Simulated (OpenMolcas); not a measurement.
# PH (SMILES [PH]), step by step, part 2 of 2

OpenMolcas 26.06. The steps go on from the part before.

## 5. The energy at SC-NEVPT2(2,2)/6-31G(d) (spherical functions) (run 4)

File input.xyz:

```xyz
2

P      0.000000     0.000000    -0.349730
H      0.000000     0.000000     1.399070
```

File step4.input:

```
&GATEWAY
 BASLIB
 $CurrDir
 COORD
 input.xyz
 BASIS
 6-31Gs
 GROUP
 NoSym

&SEWARD

&RASSCF
 FILEORB
 $CurrDir/step2.RasOrb
 SPIN
 3
 NACTEL
 2 0 0
 INACTIVE
 7
 RAS2
 2
 ORBLISTING
 Nothing

&CASPT2
 SC-NEVPT2
 FROZEN
 5
```

The basis set 6-31G* is read from a file made from the Basis Set Exchange's data (not shown).

Launch:

```sh
export MOLCAS_MEM=1860
pymolcas step4.input > step4.log
```

Log:

```text
--- Start Module: gateway ---

                                              &GATEWAY

                       available to each process: 1.9 GB of memory, 1 thread

 Basis Set     1 Label: P.6-31GS
 Basis set is read from library:.
 basistype.tbl is not found

 Basis Set     2 Label: H.6-31GS
 Basis set is read from library:.
 basistype.tbl is not found

++    Symmetry information:
      ---------------------

                    Character Table for C1

                             E
                    a        1  x, y, xy, Rz, z, xz, Ry, yz, Rx, I
--

++    Basis set information:
      ----------------------

      Basis set label: P.6-31GS.........

      Electronic valence basis set:
      ------------------
      Associated Effective Charge  15.000000 au
      Associated Actual Charge     15.000000 au
      Nuclear Model: Point charge

      Shell  nPrim  nBasis  Cartesian Spherical Contaminant
         s      16       4        X
         p      10       3        X
         d       1       1                 X

      Basis set label: H.6-31GS.........

      Electronic valence basis set:
      ------------------
      Associated Effective Charge   1.000000 au
      Associated Actual Charge      1.000000 au
      Nuclear Model: Point charge

      Shell  nPrim  nBasis  Cartesian Spherical Contaminant
         s       4       2        X
--

++    Molecular structure info:
      -------------------------

                    ************************************************
                    **** Cartesian Coordinates / bohr, angstrom ****
                    ************************************************

     Center  Label                x              y              z                     x              y              z
        1      P1               0.000000       0.000000      -0.660894              0.000000       0.000000      -0.349730
        2      H2               0.000000       0.000000       2.643859              0.000000       0.000000       1.399070
--

            Nuclear Potential Energy              4.53891706 au

--- Stop Module: gateway /rc=_RC_ALL_IS_WELL_ ---

--- Start Module: seward ---

                                              &SEWARD

                       available to each process: 1.9 GB of memory, 1 thread

               SEWARD will generate:
                  Multipole Moment integrals up to order  2
                  Kinetic Energy integrals
                  Nuclear Attraction integrals (point charge)
                  One-Electron Hamiltonian integrals
                  Velocity integrals
                  Orbital angular momentum around (  0.0000   0.0000  -0.5568 )
                  Velocity quadrupole around (  0.0000   0.0000  -0.5568 )
                  Two-Electron Repulsion integrals

                   Integrals are discarded if absolute value <: 1.00E-14
                   Integral cutoff threshold is set to       <: 1.00E-16

            Nuclear Potential Energy              4.53891706 au

      Basis set specifications :
      Symmetry species         a
      Basis functions           20

--- Stop Module: seward /rc=_RC_ALL_IS_WELL_ ---

--- Start Module: rasscf ---

                                              &RASSCF

                       available to each process: 1.9 GB of memory, 1 thread

      Header of the ONEINT file:
      --------------------------

      OrdInt status: non-squared

      Cartesian coordinates in angstrom:
      -----------------------------------------------------
      No.  Label        X            Y            Z
      -----------------------------------------------------
       1   P1         0.00000000   0.00000000  -0.34973000
       2   H2         0.00000000   0.00000000   1.39907000
      -----------------------------------------------------
      Nuclear repulsion energy =    4.53891706

++    Wave function specifications:
      -----------------------------

      Number of closed shell electrons          14
      Number of electrons in active shells       2
      Max number of holes in RAS1 space          0
      Max nr of electrons in RAS3 space          0
      Number of inactive orbitals                7
      Number of active orbitals                  2
      Number of secondary orbitals              11
      Spin quantum number                      1.0
      State symmetry                             1
--

++    Orbital specifications:
      -----------------------

      Symmetry species                           1
                                                 a
      Frozen orbitals                            0
      Inactive orbitals                          7
      Active orbitals                            2
      RAS1 orbitals                              0
      RAS2 orbitals                              2
      RAS3 orbitals                              0
      Secondary orbitals                        11
      Deleted orbitals                           0
      Number of basis functions                 20
--

++    CI expansion specifications:
      ----------------------------

      Number of CSFs                             1
      Number of determinants                     1
      Number of root(s) required                 1
      Root chosen for geometry opt.              1
      CI root used                               1

      highest root included in the CI            1
      max. size of the explicit Hamiltonian      1
--

++    Optimization specifications:
      ----------------------------

      RASSCF algorithm: Conventional
      Maximum number of macro iterations       200
      Maximum number of SX iterations          100
      Threshold for RASSCF energy            1.000E-08
      Threshold for max MO rotation          1.000E-01
      Threshold for max BLB element          1.000E-04
      Level shift parameter                  5.000E-01
      Make Quasi-Newton update
--

      The MO-coefficients are taken from the file:
      step2.RasOrb
      Title: RASSCF average (pseudo-natural) orbitals

      Total molecular charge    0.00

      ************************************************************************************************************************
      *                                            Wave function control section                                             *
      ************************************************************************************************************************

                                         RASSCF iterations: Energy and convergence statistics
                                         ----------------------------------------------------

          iter iter root      energy       change     param      element    value   shift minimum  type update hh:mm:ss
 Nr of preliminary CI iterations:   1
        1   1    2    1  -341.22878597    0.00E+00  -5.65E-07    7  19 1  1.30E-06   0.24   0.00    SX    NO    0:00:00
        2   1    2    1  -341.22878597   -4.60E-12  -2.45E-07    7  14 1 -5.50E-07   0.24   0.00    SX    NO    0:00:00
        3   1    2    1  -341.22878597   -4.55E-13  -1.81E-07    7  14 1 -2.47E-07   0.24   0.00    SX    NO    0:00:00
        4   1    2    1  -341.22878597   -3.41E-13   1.34E-07    7  14 1 -1.14E-07   0.24   0.00    SX    NO    0:00:00
      Convergence after  4 iterations
        5   1    2    1  -341.22878597   -3.41E-13   1.34E-07    6   8 1  7.59E-08   0.24   0.00    SX    NO    0:00:00

      ************************************************************************************************************************
                                                      Wave function printout:
                       occupation of active orbitals, and spin coupling of open shells (u,d: Spin up or down)
      ************************************************************************************************************************

      Note: transformation to natural orbitals
      has been made, which may change the order of the CSFs.

      printout of CI-coefficients larger than  0.05 for root  1
      energy=    -341.228786
      conf/sym  11     Coeff  Weight
             1  uu   1.00000 1.00000

      Natural orbitals and occupation numbers for root  1
      sym 1:   1.000000   1.000000

      ************************************************************************************************************************
      *                                                    Final results                                                     *
      ************************************************************************************************************************

++    Final optimization conditions:
      ------------------------------

      Average CI energy                            -341.22878597
      RASSCF energy for state  1                   -341.22878597
      Super-CI energy                                -0.00000000
      RASSCF energy change                           -0.00000000
      Max change in MO coefficients               1.494E-07
      Max non-diagonal density matrix element     1.339E-07
      Maximum BLB matrix element                  7.594E-08
      (orbital pair   6,   8 in symmetry   1)
      Norm of electronic gradient            1.606E-07
--

      Final state energy(ies):
      ------------------------

::    RASSCF root number  1 Total energy:   -341.22878597
      Von Neumann Entropy (Root   1) =  1.00000

      Mulliken population analysis for root number:  1
      -----------------------------------------------

++    Molecular charges:
      ------------------

      Mulliken charges per centre
      ---------------------------

                P1      H2
      Total   14.9316  1.0684

      N-E      0.0684 -0.0684

      Total electronic charge=   16.000000

      Total            charge=   -0.000000
--

      Expectation values of various properties for root number:  1
      -----------------------------------------------------------

++    Molecular properties:
      ---------------------

      Charge (e):
                      =   -0.0000
      Dipole Moment (debye):
      Origin of the operator (angstrom)=    0.0000    0.0000   -0.2946
                   X=  1.2681E-06               Y=  1.7523E-06               Z= -2.1914E-02           Total=  2.1914E-02
      Quadrupole Moment (debye*angstrom):
      Origin of the operator (angstrom)=    0.0000    0.0000   -0.2946
                  XX= -1.4609E+01              XY= -2.0992E-12              XZ= -1.5476E-06              YY= -1.4609E+01
                  YZ= -2.0527E-06              ZZ= -1.5057E+01
      In traceless form (debye*angstrom)
                  XX=  2.2395E-01              XY= -3.1488E-12              XZ= -2.3214E-06              YY=  2.2395E-01
                  YZ= -3.0791E-06              ZZ= -4.4789E-01
--

      Mulliken spin population analysis for root number:  1
      ---------------------------------------------------

++    Molecular charges:
      ------------------

      Mulliken spin population per centre
      ---------------------------

                P1      H2
      Total    2.0000  0.0000

      Total electronic spin=    2.000000
--

      Average orbitals are written to the RASORB file
      Natural orbitals for root   1 are written to the RASORB.1 file
      Spin density orbitals for root   1 are written to the SPDORB.1 file

--- Stop Module: rasscf /rc=_RC_ALL_IS_WELL_ ---

--- Start Module: caspt2 ---

                                              &CASPT2

                       available to each process: 1.9 GB of memory, 1 thread

 ###############################################################################
 ###    WARNING: User changed nr of frozen orbitals.                         ###
 ###############################################################################

++    Wave function specifications:
      -----------------------------

      Number of closed shell electrons           4
      Number of electrons in active shells       2
      Max number of holes in RAS1 space          0
      Max number of electrons in RAS3 space      0
      Number of inactive orbitals                2
      Number of active orbitals                  2
      Number of secondary orbitals              11
      Spin quantum number                      1.0
      State symmetry                             1
      Number of CSFs                             1
      Number of CASSCF root(s) available         1
      NEVPT2 state passed to geometry opt.       1
      A file JOBMIX will be created
      This is a high spin open shell RHF reference function
--

++    Orbital specifications:
      -----------------------

      Symmetry species                           1
                                                 a
      Frozen orbitals                            5
      Inactive orbitals                          2
      Active orbitals                            2
      Secondary orbitals                        11
      Deleted orbitals                           0
      Number of basis functions                 20
--

++    NEVPT2 specifications:
      ----------------------

      Type of calculation                        SS-NEVPT2
      Internal contraction for energies          partially and strongly contracted
                                                 (PC-NEVPT2 and SC-NEVPT2)
      Denominator threshold for SC-NEVPT2        1.00E-09
      Fock operator                              state-specific
      0th-order Hamiltonian                      DYALL
      IPEA shift                                 0.00
      Real shift                                 0.00
      Imaginary shift                            0.00
      The input orbitals will be transformed to quasi-canonical
--

--------------------------------------------------------------------------------
 Estimated memory requirements:
  POLY3 :                   250042
  RHS:                      250981
  SIGMA :                   251056
  PRPCTL:                        0
 Available workspace:    232491877

++ NEVPT2 computation for group   1

********************************************************************************
 Multi-State initialization phase begins for group   1
--------------------------------------------------------------------------------
********************************************************************************
 Compute H0 matrices for state    1
--------------------------------------------------------------------------------
--------------------------------------------------------------------------------
 H0 matrices have been computed.

********************************************************************************
  NEVPT2 EQUATION SOLUTION
--------------------------------------------------------------------------------
 ###############################################################################
 ###    Location: AixRd                                                      ###
 ###    File: LUCIEX                                                         ###
 ###    Premature abort while reading buffer from disk                       ###
 ###    End of file reached                                                  ###
 ###############################################################################

--- Stop Module: caspt2 /rc=-6 ---

.########################.
.# Non-zero return code #.
.########################.

    Timing: Wall=1.51 User=1.13 System=0.37
```

Wall time 1.7 s (1 thread of Arm Neoverse V1, shared host); peak memory 0.37 GiB.

The program stopped with an error.

## 6. The energy at MRCI(2,2)/6-31G(d) (spherical functions) (run 5)

input.xyz is that of step 5.

File step5.inp:

```
* HP MRCI

&GATEWAY
 BASLIB=$CurrDir
 COORD=input.xyz
 BASIS=6-31Gs
 GROUP=NoSym

&SEWARD

&RASSCF
 FILEORB=$CurrDir/step2.RasOrb
 SPIN=3
 NACTEL=2 0 0
 INACTIVE=7
 RAS2=2
 ORBLISTING=Nothing

&MOTRA
 LUMORB
 FROZEN=5

&GUGA
 ELECTRONS=6
 SPIN=3
 INACTIVE=2
 ACTIVE=2
 CIALL=1

&MRCI
 SDCI
```

The basis set 6-31G* is read from a file made from the Basis Set Exchange's data (not shown).

Launch:

```sh
export MOLCAS_MEM=1860
pymolcas step5.inp > step5.log
```

Log, cut to the lines that bear on the results:

```text
--- Start Module: gateway ---
[...]
--- Stop Module: gateway /rc=_RC_ALL_IS_WELL_ ---
[...]
      Basis functions           20
[...]
      Number of active orbitals                  2
[...]
      Spin quantum number                      1.0
[...]
      Active orbitals                            2
[...]
      Number of CSFs                             1
[...]
      Number of root(s) required                 1
[...]
      Convergence after  4 iterations
[...]
      printout of CI-coefficients larger than  0.05 for root  1
      energy=    -341.228786
      conf/sym  11     Coeff  Weight
             1  uu   1.00000 1.00000
      Natural orbitals and occupation numbers for root  1
      sym 1:   1.000000   1.000000
      ************************************************************************************************************************
      *                                                    Final results                                                     *
[...]
::    RASSCF root number  1 Total energy:   -341.22878597
[...]
      Dipole Moment (debye):
      Origin of the operator (angstrom)=    0.0000    0.0000   -0.2946
                   X=  1.2681E-06               Y=  1.7523E-06               Z= -2.1914E-02           Total=  2.1914E-02
      Quadrupole Moment (debye*angstrom):
[...]
      *** WARNING: Default frozen orbitals is overwritten by user input.
      *** Default values:   5
[...]
--- Start Module: guga ---
[...]
--- Stop Module: guga /rc=_RC_ALL_IS_WELL_ ---
--- Start Module: mrci ---
[...]
       (But an ACPF correction will be computed)
       USE THE DEFAULT ACPF G-VALUE GFAC=  0.33333333333333331
[...]
                      CI ENERGY:  -341.32795350
[...]
                ACPF CORRECTION:    -0.00500949
[...]
      Total electronic charge=   16.000000
      Total            charge=   -0.000000
[...]
     ACPF CORRECTION:     -0.00500949
[...]
  CI State   1     Total energy:   -341.32795350     QDav:     -0.00770895     QACPF:     -0.00500949
[...]
--- Stop Module: mrci /rc=_RC_ALL_IS_WELL_ ---
[...]
```

It took 1.8 s on 1 thread of Arm Neoverse V1, shared host; peak memory 0.37 GiB.

## 7. Outcome

What follows sums up all 2 parts.

| quantity | value |
| --- | --- |
| run 1, UHF/6-31G*: total energy | -341.23479 Eh |
| run 1, UHF/6-31G*: dipole moment | 0.05 D |
| run 1, UHF/6-31G*: HOMO energy (highest over α and β) | -10.69 eV |
| run 1, UHF/6-31G*: LUMO energy (lowest over α and β) | 1.23 eV |
| run 1, UHF/6-31G*: ⟨S²⟩ | 2.040 |
| run 2, CASSCF(2,2)/6-31G*: total energy | -341.22879 Eh |
| run 2, CASSCF(2,2)/6-31G*: dipole moment (CASSCF density) | 0.02 D |
| run 3, CASPT2(2,2)/6-31G*: total energy | -341.30616 Eh |
| run 3, CASPT2(2,2)/6-31G*: dipole moment (CASSCF density) | 0.02 D |
| run 5, MRCI(2,2)/6-31G*: total energy | -341.32795 Eh |
| run 5, MRCI(2,2)/6-31G*: dipole moment (CASSCF density) | 0.02 D |
| run 4, SC-NEVPT2(2,2)/6-31G* | no result (crashed) |

In words: 1 of the 5 runs did not end normally.
